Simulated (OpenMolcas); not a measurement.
# LiOH (SMILES [Li][OH]): a chain of runs

We compute the energy (HF/STO-3G), then a single-point energy (CASSCF(2,2)/STO-3G), then the energy (CASPT2(2,2)/STO-3G), then a single-point energy (SC-NEVPT2(2,2)/STO-3G), then a single-point energy (MRCI(2,2)/STO-3G) of LiOH. 

The calculation is run with OpenMolcas 26.06.

### 1 Starting point

LiOH: 3 atoms, total charge 0, spin state singlet. SMILES: `[Li][OH]`. One bond was lengthened or shortened from a relaxed shape.

Bond lengths: Li1–O2 1.906 Å, O2–H3 0.949 Å. Angles: Li1–O2–H3 179.8°.

### 2 The energy at HF/STO-3G (run 1)

Input file coord.xyz:

```xyz
3

Li     1.216626     0.939830     0.757681
O     -0.135800    -0.106190    -0.084710
H     -0.810320    -0.624420    -0.504480
```

Input file step1.inp:

```
&GATEWAY
  BasLib=$CurrDir
  Coord=coord.xyz
  Basis=STO-3G
  Group=NoSym

&SEWARD

&SCF
  PrOrbitals=1 1
```

The basis set STO-3G is read from a file made from the Basis Set Exchange's data (not shown).

The run is started by

```
$ export MOLCAS_MEM=1860
$ pymolcas step1.inp > step1.log
```

The log of the run:

```text
--- Start Module: gateway ---
[...]
--- Stop Module: gateway /rc=_RC_ALL_IS_WELL_ ---
--- Start Module: seward ---
[...]
      Basis functions           11
--- Stop Module: seward /rc=_RC_ALL_IS_WELL_ ---
--- Start Module: scf ---
[...]
       Convergence after  12 Iterations
[...]
::    Total SCF energy                                -81.6920825041
[...]
      Total spin, S                                     0.0000000000
[...]
      Total electronic charge=   12.000000
      Total            charge=   -0.000000
[...]
      Dipole Moment (debye):
      Origin of the operator (angstrom)=    0.2309    0.1776    0.1437
                   X=  2.1888E+00               Y=  1.6925E+00               Z=  1.3633E+00           Total=  3.0844E+00
      Quadrupole Moment (debye*angstrom):
[...]
--- Stop Module: scf /rc=_RC_ALL_IS_WELL_ ---
[...]
```

Run time: 1.8 s. Hardware: 1 thread of Arm Neoverse V1, shared host; peak memory 0.37 GiB.

### 3 A single-point energy at CASSCF(2,2)/STO-3G (run 2)

coord.xyz is that of step 2.

Input file step2.input:

```
* HLiO CASSCF
&gateway
baslib = $CurrDir
coord = coord.xyz
basis = STO-3G
group = NoSym
&seward
&rasscf
fileorb = $CurrDir/step1.ScfOrb
spin = 1
nactel = 2 0 0
inactive = 5
ras2 = 2
orblisting = Nothing
orbappear = Compact
```

The basis set STO-3G is read from a file made from the Basis Set Exchange's data (not shown).

The run is started by

```
$ export MOLCAS_MEM=1860
$ pymolcas step2.input > step2.log
```

The log of the run:

```text
--- Start Module: gateway ---
[...]
--- Stop Module: gateway /rc=_RC_ALL_IS_WELL_ ---
--- Start Module: seward ---
[...]
      Basis functions           11
--- Stop Module: seward /rc=_RC_ALL_IS_WELL_ ---
--- Start Module: rasscf ---
[...]
      Number of active orbitals                  2
[...]
      Spin quantum number                      0.0
[...]
      Active orbitals                            2
[...]
      Number of CSFs                             3
[...]
      Number of root(s) required                 1
[...]
      Convergence after 81 iterations
[...]
      printout of CI-coefficients larger than  0.05 for root  1
      energy=     -81.709294
      conf/sym  11     Coeff  Weight
             1  20   0.96561 0.93240
             3  02  -0.26001 0.06760
      Natural orbitals and occupation numbers for root  1
      sym 1:   1.864791   0.135209
      ************************************************************************************************************************
      *                                                    Final results                                                     *
[...]
::    RASSCF root number  1 Total energy:    -81.70929415
[...]
      Total electronic charge=   12.000000
      Total            charge=   -0.000000
[...]
      Dipole Moment (debye):
      Origin of the operator (angstrom)=    0.2309    0.1776    0.1437
                   X=  5.0810E-01               Y=  3.9680E-01               Z=  3.1608E-01           Total=  7.1800E-01
      Quadrupole Moment (debye*angstrom):
[...]
--- Stop Module: rasscf /rc=_RC_ALL_IS_WELL_ ---
[...]
```

Run time: 3.3 s. Hardware: 1 thread of Arm Neoverse V1, shared host; peak memory 0.37 GiB.

### 4 The energy at CASPT2(2,2)/STO-3G (run 3)

coord.xyz is that of step 3.

Input file step3.input:

```
* HLiO CASPT2
>>> EXPORT MOLCAS_PRINT=2

&GATEWAY
 BasLib=$CurrDir
 Coord=coord.xyz
 Basis=STO-3G
 Group=NoSym

&SEWARD

&RASSCF
 FileOrb=$CurrDir/step2.RasOrb
 Spin=1
 Nactel=2 0 0
 Inactive=5
 Ras2=2
 OrbListing=Nothing
 OrbAppear=Compact

&CASPT2
 Imaginary=0.1
 Frozen=1
```

The basis set STO-3G is read from a file made from the Basis Set Exchange's data (not shown).

The run is started by

```
$ export MOLCAS_MEM=1860
$ pymolcas step3.input > step3.log
```

The log of the run:

```text
--- Start Module: gateway ---
[...]
--- Stop Module: gateway /rc=_RC_ALL_IS_WELL_ ---
[...]
      Basis functions           11
[...]
--- Start Module: rasscf ---
[...]
      Number of active orbitals                  2
[...]
      Spin quantum number                      0.0
[...]
      Active orbitals                            2
[...]
      Number of CSFs                             3
[...]
      Number of root(s) required                 1
[...]
      Convergence after  4 iterations
[...]
      printout of CI-coefficients larger than  0.05 for root  1
      energy=     -81.709294
      conf/sym  11     Coeff  Weight
             1  20   0.96557 0.93233
             3  02  -0.26013 0.06767
      Natural orbitals and occupation numbers for root  1
      sym 1:   1.864663   0.135337
      ************************************************************************************************************************
      *                                                    Final results                                                     *
[...]
::    RASSCF root number  1 Total energy:    -81.70929418
[...]
      Total electronic charge=   12.000000
      Total            charge=   -0.000000
[...]
      Dipole Moment (debye):
      Origin of the operator (angstrom)=    0.2309    0.1776    0.1437
                   X=  5.0726E-01               Y=  3.9613E-01               Z=  3.1544E-01           Total=  7.1675E-01
      Quadrupole Moment (debye*angstrom):
[...]
--- Stop Module: rasscf /rc=_RC_ALL_IS_WELL_ ---
--- Start Module: caspt2 ---
[...]
 ###    WARNING: User changed nr of frozen orbitals.                         ###
 ###############################################################################
[...]
      E2 (Variational):          -0.0489728654
      Total energy:             -81.7582670424
[...]
      Reference weight:           0.97245
[...]
::    CASPT2 Root  1     Total energy:    -81.75826704
[...]
--- Stop Module: caspt2 /rc=_RC_ALL_IS_WELL_ ---
[...]
```

Run time: 1.7 s. Hardware: 1 thread of Arm Neoverse V1, shared host; peak memory 0.37 GiB.

### 5 The energy at SC-NEVPT2(2,2)/STO-3G (run 4)

coord.xyz is that of step 4.

Input file step4.input:

```
* HLiO NEVPT2

&GATEWAY
  BasLib
  $CurrDir
  Coord
  coord.xyz
  Basis
  STO-3G
  Group
  NoSym

&SEWARD

&RASSCF
  FileOrb
  $CurrDir/step2.RasOrb
  Spin
  1
  Nactel
  2 0 0
  Inactive
  5
  Ras2
  2
  OrbListing
  Nothing
  OrbAppear
  Compact

&CASPT2
  SC-NEVPT2
  Frozen
  1
```

The basis set STO-3G is read from a file made from the Basis Set Exchange's data (not shown).

The run is started by

```
$ export MOLCAS_MEM=1860
$ pymolcas step4.input > step4.log
```

The log of the run:

```text
--- Start Module: gateway ---
[...]
--- Stop Module: gateway /rc=_RC_ALL_IS_WELL_ ---
[...]
      Basis functions           11
[...]
--- Start Module: rasscf ---
[...]
      Number of active orbitals                  2
[...]
      Spin quantum number                      0.0
[...]
      Active orbitals                            2
[...]
      Number of CSFs                             3
[...]
      Number of root(s) required                 1
[...]
      Convergence after  4 iterations
[...]
      printout of CI-coefficients larger than  0.05 for root  1
      energy=     -81.709294
      conf/sym  11     Coeff  Weight
             1  20   0.96557 0.93233
             3  02  -0.26013 0.06767
      Natural orbitals and occupation numbers for root  1
      sym 1:   1.864663   0.135337
      ************************************************************************************************************************
      *                                                    Final results                                                     *
[...]
::    RASSCF root number  1 Total energy:    -81.70929418
[...]
      Total electronic charge=   12.000000
      Total            charge=   -0.000000
[...]
      Dipole Moment (debye):
      Origin of the operator (angstrom)=    0.2309    0.1776    0.1437
                   X=  5.0726E-01               Y=  3.9613E-01               Z=  3.1544E-01           Total=  7.1675E-01
      Quadrupole Moment (debye*angstrom):
[...]
--- Stop Module: rasscf /rc=_RC_ALL_IS_WELL_ ---
--- Start Module: caspt2 ---
[...]
 ###    WARNING: User changed nr of frozen orbitals.                         ###
 ###############################################################################
[...]
      E2 (Variational):          -0.0536355328
[...]
      E2 (Variational):          -0.0534439411
      Total energy:             -81.7627381181
[...]
      Reference weight:           0.96525
[...]
::    SC-NEVPT2 Root  1     Total energy:    -81.76273812
[...]
--- Stop Module: caspt2 /rc=_RC_ALL_IS_WELL_ ---
[...]
```

Run time: 1.7 s. Hardware: 1 thread of Arm Neoverse V1, shared host; peak memory 0.37 GiB.

### 6 A single-point energy at MRCI(2,2)/STO-3G (run 5)

coord.xyz is that of step 5.

Input file step5.inp:

```
>>> EXPORT MOLCAS_PRINT=2

&GATEWAY
 BasLib=$CurrDir
 Coord=coord.xyz
 Basis=STO-3G
 Group=NoSym

&SEWARD

&RASSCF
 FileOrb=$CurrDir/step2.RasOrb
 Spin=1
 Nactel=2 0 0
 Inactive=5
 Ras2=2
 OrbListing=Nothing
 OrbAppear=Compact

&MOTRA
 LumOrb
 Frozen=1

&GUGA
 Electrons=10
 Spin=1
 Inactive=4
 Active=2
 CIAll=1

&MRCI
 SDCI
```

The basis set STO-3G is read from a file made from the Basis Set Exchange's data (not shown).

The run is started by

```
$ export MOLCAS_MEM=1860
$ pymolcas step5.inp > step5.log
```

The log of the run:

```text
--- Start Module: gateway ---
[...]
--- Stop Module: gateway /rc=_RC_ALL_IS_WELL_ ---
[...]
      Basis functions           11
[...]
      Number of active orbitals                  2
[...]
      Spin quantum number                      0.0
[...]
      Active orbitals                            2
[...]
      Number of CSFs                             3
[...]
      Number of root(s) required                 1
[...]
      Convergence after  4 iterations
[...]
      printout of CI-coefficients larger than  0.05 for root  1
      energy=     -81.709294
      conf/sym  11     Coeff  Weight
             1  20   0.96557 0.93233
             3  02  -0.26013 0.06767
      Natural orbitals and occupation numbers for root  1
      sym 1:   1.864663   0.135337
      ************************************************************************************************************************
      *                                                    Final results                                                     *
[...]
::    RASSCF root number  1 Total energy:    -81.70929418
[...]
      Dipole Moment (debye):
      Origin of the operator (angstrom)=    0.2309    0.1776    0.1437
                   X=  5.0726E-01               Y=  3.9613E-01               Z=  3.1544E-01           Total=  7.1675E-01
      Quadrupole Moment (debye*angstrom):
[...]
      *** WARNING: Default frozen orbitals is overwritten by user input.
      *** Default values:   2
[...]
--- Start Module: guga ---
[...]
--- Stop Module: guga /rc=_RC_ALL_IS_WELL_ ---
--- Start Module: mrci ---
[...]
       (But an ACPF correction will be computed)
       USE THE DEFAULT ACPF G-VALUE GFAC=  0.20000000000000001
[...]
                      CI ENERGY:   -81.78681385
[...]
                ACPF CORRECTION:    -0.01064812
[...]
      Total electronic charge=   12.000000
      Total            charge=   -0.000000
[...]
     ACPF CORRECTION:     -0.01064812
[...]
  CI State   1     Total energy:    -81.78681385     QDav:     -0.01378347     QACPF:     -0.01064812
[...]
--- Stop Module: mrci /rc=_RC_ALL_IS_WELL_ ---
[...]
```

It took 1.8 s on 1 thread of Arm Neoverse V1, shared host; peak memory 0.37 GiB.

### 7 Results

| quantity | value |
| --- | --- |
| run 1, HF/STO-3G: total energy | -81.69208 Eh |
| run 1, HF/STO-3G: dipole moment | 3.08 D |
| run 1, HF/STO-3G: HOMO energy | -6.58 eV |
| run 1, HF/STO-3G: LUMO energy | 2.23 eV |
| run 1, HF/STO-3G: HOMO–LUMO gap | 8.81 eV |
| run 2, CASSCF(2,2)/STO-3G | no result (a known fault or a wrong state: its values are left out) |
| run 3, CASPT2(2,2)/STO-3G | no result (a known fault or a wrong state: its values are left out) |
| run 4, SC-NEVPT2(2,2)/STO-3G | no result (a known fault or a wrong state: its values are left out) |
| run 5, MRCI(2,2)/STO-3G | no result (a known fault or a wrong state: its values are left out) |

In words: Mulliken charges (run 1, HF/STO-3G) run from -0.39 on O2 to +0.24 on Li1. 4 of the 5 runs ended normally but are set aside, since settings or state are in doubt.
